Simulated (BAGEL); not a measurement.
**CH4MgO (SMILES C[O][MgH]): HF/6-31G(d) (density fitting with qzvpp-jkfit, spherical functions)**

What is the vertical electron affinity of CH4MgO at HF/6-31G* (density fitting with qzvpp-jkfit, spherical functions)? 

The calculation is run with BAGEL 1.2.2.

27 further runs of the same task are left out: 1 that didn't finish, 26 set aside as unsound or not needed.

**1. The system as given**

CH4MgO: 7 atoms, total charge 0, spin state singlet. As SMILES, `C[O][MgH]`. The shape is that of a PBE0-D4/def2-TZVP optimisation.

Bond lengths: C1–O2 1.376 Å, O2–Mg3 1.763 Å, C1–H4 1.100 Å, C1–H5 1.100 Å, C1–H6 1.100 Å, Mg3–H7 1.690 Å. Angles: C1–O2–Mg3 180.0°, O2–C1–H4 111.8°, O2–C1–H5 111.8°, O2–C1–H6 111.8°, O2–Mg3–H7 180.0°, H4–C1–H5 107.0°, H4–C1–H6 107.0°, H5–C1–H6 107.0°.

**2. The energy at HF/6-31G(d) (density fitting with qzvpp-jkfit, spherical functions)**

job.json

```json
{ "bagel" : [

{
  "title" : "molecule",
  "basis" : "6-31gs.json",
  "df_basis" : "qzvpp-jkfit",
  "angstrom" : true,
  "geometry" : [
    { "atom" : "C", "xyz" : [      -0.635000,       0.951300,      -0.089400 ] },
    { "atom" : "O", "xyz" : [       0.128300,      -0.189100,       0.009300 ] },
    { "atom" : "Mg", "xyz" : [       1.107300,      -1.649800,       0.135000 ] },
    { "atom" : "H", "xyz" : [      -0.913300,       1.167900,      -1.131200 ] },
    { "atom" : "H", "xyz" : [      -0.101600,       1.834300,       0.291900 ] },
    { "atom" : "H", "xyz" : [      -1.570400,       0.867800,       0.483200 ] },
    { "atom" : "H", "xyz" : [       2.046100,      -3.050400,       0.255500 ] }
  ]
},

{ "title" : "hf" },

{ "title" : "print", "file" : "orbitals.molden", "orbitals" : true }

]}
```

The basis set 6-31G* is read from a file made from the Basis Set Exchange's data (not shown).

Started as:

```sh
$ BAGEL_NUM_THREADS=1 BAGEL job.json > job.out
```

Output:

```text
* using 1 threads per process

  ===============================================================
  ===============================================================

  *** Geometry ***

  { "atom" : "C", "xyz" : [     -1.199976,      1.797696,     -0.168942 ] },
  { "atom" : "O", "xyz" : [      0.242452,     -0.357347,      0.017574 ] },
  { "atom" : "Mg", "xyz" : [      2.092494,     -3.117670,      0.255113 ] },
  { "atom" : "H", "xyz" : [     -1.725887,      2.207011,     -2.137658 ] },
  { "atom" : "H", "xyz" : [     -0.191996,      3.466325,      0.551611 ] },
  { "atom" : "H", "xyz" : [     -2.967626,      1.639904,      0.913116 ] },
  { "atom" : "H", "xyz" : [      3.866569,     -5.764421,      0.482825 ] },

  Number of auxiliary basis functions:      336

  Since a DF basis is specified, we compute 2- and 3-index integrals:
    o Being stored without compression. Storage requirement is 0.008 GB

  Number of basis functions:       54
  Number of electrons      :       30

    * METHOD: MOLECULE                             0.10

  *** RHF ***

  === Nuclear Repulsion ===
    86.2505543139

      * DIIS with orbital gradients will be used.

  === RHF iteration (6-31gs.json) ===
      0       -314.46541489          0.02871833           0.02
      1       -314.56718996          0.02226382           0.01
      2       -314.65654392          0.00195034           0.02
      3       -314.65788051          0.00036896           0.01
      4       -314.65792013          0.00010035           0.02
      5       -314.65792354          0.00001522           0.02
      6       -314.65792367          0.00000282           0.02
      7       -314.65792367          0.00000098           0.02
      8       -314.65792367          0.00000027           0.02
      9       -314.65792367          0.00000008           0.02
     10       -314.65792367          0.00000002           0.02
     11       -314.65792367          0.00000000           0.01
    * SCF iteration converged.

    * Permanent dipole moment:
           (    0.080407,    -0.120385,     0.010501) a.u.

    * METHOD: HF                                   0.26

    * METHOD: PRINT                                0.01

  ===============================================================
```

Wall time 0.5 s (1 thread of Arm Neoverse V1, shared host).

**3. The doublet anion**

input.json

```json
{ "bagel" : [

{
  "title" : "molecule",
  "basis" : "6-31gs.json",
  "df_basis" : "qzvpp-jkfit",
  "angstrom" : true,
  "geometry" : [
    { "atom" : "C", "xyz" : [   -0.635000,    0.951300,   -0.089400 ] },
    { "atom" : "O", "xyz" : [    0.128300,   -0.189100,    0.009300 ] },
    { "atom" : "Mg", "xyz" : [    1.107300,   -1.649800,    0.135000 ] },
    { "atom" : "H", "xyz" : [   -0.913300,    1.167900,   -1.131200 ] },
    { "atom" : "H", "xyz" : [   -0.101600,    1.834300,    0.291900 ] },
    { "atom" : "H", "xyz" : [   -1.570400,    0.867800,    0.483200 ] },
    { "atom" : "H", "xyz" : [    2.046100,   -3.050400,    0.255500 ] }
  ]
},
{
  "title" : "uhf",
  "charge" : -1,
  "nopen" : 1
},
{
  "title" : "print",
  "file" : "orbitals.molden",
  "orbitals" : true
}

]}
```

The basis set 6-31G* is read from a file made from the Basis Set Exchange's data (not shown).

Started as:

```sh
$ BAGEL_NUM_THREADS=1 BAGEL input.json > input.out
```

Output:

```text
* using 1 threads per process

  ===============================================================
  ===============================================================

  *** Geometry ***

  { "atom" : "C", "xyz" : [     -1.199976,      1.797696,     -0.168942 ] },
  { "atom" : "O", "xyz" : [      0.242452,     -0.357347,      0.017574 ] },
  { "atom" : "Mg", "xyz" : [      2.092494,     -3.117670,      0.255113 ] },
  { "atom" : "H", "xyz" : [     -1.725887,      2.207011,     -2.137658 ] },
  { "atom" : "H", "xyz" : [     -0.191996,      3.466325,      0.551611 ] },
  { "atom" : "H", "xyz" : [     -2.967626,      1.639904,      0.913116 ] },
  { "atom" : "H", "xyz" : [      3.866569,     -5.764421,      0.482825 ] },

  Number of auxiliary basis functions:      336

  Since a DF basis is specified, we compute 2- and 3-index integrals:
    o Being stored without compression. Storage requirement is 0.008 GB

  Number of basis functions:       54
  Number of electrons      :       30

    * METHOD: MOLECULE                             0.10

  *** Open-shell HF ***

  === Nuclear Repulsion ===
    86.2505543139

      * DIIS with orbital gradients will be used.

  === UHF iteration (6-31gs.json) ===
      0       -314.34721364          0.05999855           0.04
      1       -314.45194101          0.05305539           0.03
      2       -314.51727391          0.03774930           0.03
      3       -314.59012470          0.00186174           0.03
      4       -314.59086046          0.00073299           0.03
      5       -314.59098626          0.00015974           0.03
      6       -314.59102719          0.00005490           0.03
      7       -314.59103983          0.00002073           0.03
      8       -314.59104203          0.00000620           0.03
      9       -314.59104215          0.00000453           0.03
     10       -314.59104220          0.00000213           0.04
     11       -314.59104221          0.00000112           0.04
     12       -314.59104221          0.00000060           0.03
     13       -314.59104221          0.00000050           0.03
     14       -314.59104221          0.00000052           0.03
     15       -314.59104221          0.00000042           0.03
     16       -314.59104221          0.00000027           0.03
     17       -314.59104221          0.00000012           0.03
     18       -314.59104221          0.00000006           0.03
     19       -314.59104221          0.00000003           0.03
     20       -314.59104221          0.00000002           0.03
     21       -314.59104221          0.00000001           0.03
     22       -314.59104221          0.00000001           0.03
    * SCF iteration converged.

    * S^2 (UHF) is 0.7601

    * Permanent dipole moment:
           (    1.103770,    -1.647676,     0.142193) a.u.

    * METHOD: UHF                                  0.85

    * METHOD: PRINT                                0.01

  ===============================================================
```

Wall time 1.1 s (1 thread of Arm Neoverse V1, shared host).

**4. Outcome**

At HF/6-31G* (density fitting with qzvpp-jkfit, spherical functions):

| quantity | value |
| --- | --- |
| singlet CH4MgO: total energy | -314.65792 Eh |
| singlet CH4MgO: dipole moment | 0.37 D |
| singlet CH4MgO: HOMO energy | -10.79 eV |
| singlet CH4MgO: LUMO energy | 1.88 eV |
| singlet CH4MgO: HOMO–LUMO gap | 12.66 eV |
| doublet anion: total energy | -314.59104 Eh |
| doublet anion: ⟨S²⟩ | 0.760 |
| vertical electron affinity (to the doublet anion) | -1.820 eV |

What this shows: The anion lies 1.82 eV (176 kJ/mol) above the neutral: the electron isn't bound at this level, and such a value depends on the basis. Without diffuse functions anions come out too high. Hartree–Fock misses the correlation that binds many anions.
